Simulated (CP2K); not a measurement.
# CH7AlSi (SMILES C[SiH2][AlH2]): PM3

Aim: the vertical electron affinity of CH7AlSi at PM3, from 2 runs. 

Program for the calculation: CP2K 2026.2.

## Step 1: The structure to begin with

The species is CH7AlSi (10 atoms), meant as a singlet with charge 0. As SMILES, `C[SiH2][AlH2]`. Geometry: a GFN2-xTB relaxation, a rough one for these elements and not checked as a minimum.

Bond lengths: C1–Si2 1.921 Å, Si2–Al3 2.432 Å, C1–H4 1.086 Å, C1–H5 1.087 Å, C1–H6 1.087 Å, Si2–H7 1.487 Å, Si2–H8 1.488 Å, Al3–H9 1.567 Å, Al3–H10 1.567 Å. Some angles: C1–Si2–Al3 110.5°, C1–Si2–H7 105.4°, C1–Si2–H8 105.4°, Al3–Si2–H7 115.7°, Al3–Si2–H8 115.7°, Si2–C1–H4 112.2°, Si2–C1–H5 110.9°, Si2–C1–H6 110.8°, Si2–Al3–H9 125.8°, Si2–Al3–H10 125.8°.

## Step 2: The energy at PM3

molecule.pdb

```
HETATM    1 C    MOL A   1      -1.214   0.702  -0.744  1.00  0.00           C
HETATM    2 Si   MOL A   1      -0.086  -0.789  -0.302  1.00  0.00          SI
HETATM    3 Al   MOL A   1       1.649  -0.109   1.261  1.00  0.00          AL
HETATM    4 H    MOL A   1      -2.000   0.429  -1.442  1.00  0.00           H
HETATM    5 H    MOL A   1      -0.636   1.504  -1.195  1.00  0.00           H
HETATM    6 H    MOL A   1      -1.689   1.104   0.147  1.00  0.00           H
HETATM    7 H    MOL A   1       0.394  -1.322  -1.605  1.00  0.00           H
HETATM    8 H    MOL A   1      -1.009  -1.852   0.181  1.00  0.00           H
HETATM    9 H    MOL A   1       1.529  -0.117   2.823  1.00  0.00           H
HETATM   10 H    MOL A   1       3.061   0.451   0.875  1.00  0.00           H
END
```

gas.inp

```
&GLOBAL
  PROJECT gas
  RUN_TYPE ENERGY
  PRINT_LEVEL MEDIUM
&END GLOBAL

&FORCE_EVAL
  METHOD Quickstep
  &DFT
    &QS
      METHOD PM3
      EPS_DEFAULT 1.0E-10
      &SE
        &COULOMB
          CUTOFF [angstrom] 50
          RC_RANGE [angstrom] 0
        &END COULOMB
        &EXCHANGE
          CUTOFF [angstrom] 50
          RC_RANGE [angstrom] 0
        &END EXCHANGE
      &END SE
    &END QS
    # cluster boundary conditions
    &POISSON
      PERIODIC NONE
      POISSON_SOLVER ANALYTIC
    &END POISSON
    &SCF
      SCF_GUESS ATOMIC
      EPS_SCF 1.0E-07
      MAX_SCF 150
      ADDED_MOS 8
      &DIAGONALIZATION
        ALGORITHM STANDARD
      &END DIAGONALIZATION
      &MIXING
        METHOD DIRECT_P_MIXING
        ALPHA 0.4
      &END MIXING
    &END SCF
    # extra output
    &PRINT
      &MOMENTS
        PERIODIC F
        REFERENCE COM
        MAX_MOMENT 1
      &END MOMENTS
      &MO ON
        ENERGIES T
        OCCUPATION_NUMBERS T
        NDIGITS 6
        &EACH
          QS_SCF 0
        &END EACH
        ADD_LAST NUMERIC
      &END MO
      &HIRSHFELD OFF
      &END HIRSHFELD
    &END PRINT
  &END DFT
  # structure
  &SUBSYS
    # box in angstrom
    &CELL
      ABC 17.1 15.4 16.4
      PERIODIC NONE
    &END CELL
    &TOPOLOGY
      COORD_FILE_NAME molecule.pdb
      COORD_FILE_FORMAT PDB
      CONN_FILE_FORMAT OFF
      &CENTER_COORDINATES
      &END CENTER_COORDINATES
    &END TOPOLOGY
  &END SUBSYS
&END FORCE_EVAL
```

Command:

```sh
$ OMP_NUM_THREADS=1 cp2k.psmp -i gas.inp -o gas.out
```

Standard output:

```text
CP2K| version string:                                       CP2K version 2026.2
[...]
 GLOBAL| Method name                                                        CP2K
[...]
 GLOBAL| Run type                                                         ENERGY
[...]
                             - Atoms:                                         10
[...]
                             - Spherical basis functions:                     19
[...]
 Number of electrons:                                                         18
[...]
     1 P_Mix/Diag. 0.40E+00    0.0     0.78854368        -8.6620266337 -8.66E+00
[...]
    27 DIIS/Diag.  0.78E-07    0.0     0.00000007       -12.6918027749 -4.26E-14
  *** SCF run converged in    27 steps ***
  Core-core repulsion energy [eV]:                            674.24061473692268
  Core Hamiltonian energy [eV]:                              -478.66328168871257
  Two-electron integral energy [eV]:                        -1081.87770037432847
  Electronic energy [eV]:                                   -1019.60213187587669
  Total energy [eV]:                                         -345.36151713895401
  Atomic reference energy [eV]:                               348.76937410583815
  Heat of formation [kcal/mol]:                                78.58705481553933
[...]
 SE_DIPOLE| Moment [Debye]          0.09227931      -0.39227053      -0.04518669
 SE_DIPOLE| Derivative [a.u.]       0.00000000       0.00000000       0.00000000
 ENERGY| Total FORCE_EVAL ( QS ) energy [hartree]            -12.691802774879559
[...]
```

Wall time 0.42 s (1 thread of Arm Neoverse N1, shared host); peak memory 0.14 GiB.

## Step 3: The doublet anion, same level

molecule.pdb is that of step 2.

qs.inp

```
&GLOBAL
  PROJECT qs
  RUN_TYPE ENERGY
  PRINT_LEVEL MEDIUM
&END GLOBAL

&FORCE_EVAL
  METHOD Quickstep
  &DFT
    CHARGE -1
    MULTIPLICITY 2
    SPIN_POLARIZED T
    &QS
      METHOD PM3
      EPS_DEFAULT 1.0E-10
      &SE
        &COULOMB
          CUTOFF [angstrom] 50
          RC_RANGE [angstrom] 0
        &END COULOMB
        &EXCHANGE
          CUTOFF [angstrom] 50
          RC_RANGE [angstrom] 0
        &END EXCHANGE
      &END SE
    &END QS
    &POISSON
      PERIODIC NONE
      POISSON_SOLVER ANALYTIC
    &END POISSON
    &SCF
      SCF_GUESS ATOMIC
      EPS_SCF 1.0E-07
      MAX_SCF 150
      ADDED_MOS 2
      &DIAGONALIZATION
        ALGORITHM STANDARD
      &END DIAGONALIZATION
      &MIXING
        METHOD DIRECT_P_MIXING
        ALPHA 0.4
      &END MIXING
    &END SCF
    &PRINT
      &MOMENTS
        PERIODIC F
        REFERENCE COM
        MAX_MOMENT 1
      &END MOMENTS
      &MO ON
        ENERGIES T
        OCCUPATION_NUMBERS T
        NDIGITS 6
        &EACH
          QS_SCF 0
        &END EACH
        ADD_LAST NUMERIC
      &END MO
      &HIRSHFELD OFF
      &END HIRSHFELD
    &END PRINT
  &END DFT
  &SUBSYS
    &CELL
      ABC 17.1 15.4 16.4
      PERIODIC NONE
    &END CELL
    &TOPOLOGY
      COORD_FILE_NAME molecule.pdb
      COORD_FILE_FORMAT PDB
      CONN_FILE_FORMAT OFF
      &CENTER_COORDINATES
      &END CENTER_COORDINATES
    &END TOPOLOGY
  &END SUBSYS
&END FORCE_EVAL
```

Command:

```sh
$ OMP_NUM_THREADS=1 cp2k.psmp qs.inp > qs.out
```

Standard output:

```text
CP2K| version string:                                       CP2K version 2026.2
[...]
 GLOBAL| Method name                                                        CP2K
[...]
 GLOBAL| Run type                                                         ENERGY
[...]
                             - Atoms:                                         10
[...]
                             - Spherical basis functions:                     19
[...]
 Number of electrons:                                                         10
[...]
     1 P_Mix/Diag. 0.40E+00    0.0     0.51359093        -8.7882226764 -8.79E+00
[...]
    84 DIIS/Diag.  0.89E-07    0.0     0.00000010       -12.8266567252 -1.14E-13
  *** SCF run converged in    84 steps ***
  Core-core repulsion energy [eV]:                            674.24061473692268
  Core Hamiltonian energy [eV]:                              -499.52189644869134
  Two-electron integral energy [eV]:                        -1047.49959606736184
  Electronic energy [eV]:                                   -1023.27169448237237
  Total energy [eV]:                                         -349.03107974544957
  Atomic reference energy [eV]:                               348.76937410583815
  Heat of formation [kcal/mol]:                                -6.03507589829556
[...]
 SE_DIPOLE| Moment [Debye]          4.21931858      -0.42526914       3.18354693
 SE_DIPOLE| Derivative [a.u.]       0.00000000       0.00000000       0.00000000
 ENERGY| Total FORCE_EVAL ( QS ) energy [hartree]            -12.826656725190926
[...]
```

It took 0.65 s on 1 thread of Arm Neoverse N1, shared host; peak memory 0.14 GiB.

## Step 4: What came out

Level: PM3.

```
                                         quantity          value
                    singlet CH7AlSi: total energy   -12.69180 Eh
                   singlet CH7AlSi: dipole moment         0.41 D
                     singlet CH7AlSi: HOMO energy       -9.38 eV
                     singlet CH7AlSi: LUMO energy       -2.72 eV
                   singlet CH7AlSi: HOMO–LUMO gap        6.66 eV
               singlet CH7AlSi: heat of formation  78.6 kcal/mol
                      doublet anion: total energy   -12.82666 Eh
doublet anion: HOMO energy (highest over α and β)       -4.28 eV
 doublet anion: LUMO energy (lowest over α and β)        2.48 eV
                 doublet anion: heat of formation  -6.0 kcal/mol
vertical electron affinity (to the doublet anion)       3.670 eV
```

In words: At fixed nuclei the extra electron is bound by 3.67 eV (354 kJ/mol). A minimal valence basis can't be trusted even for the sign of an electron affinity.
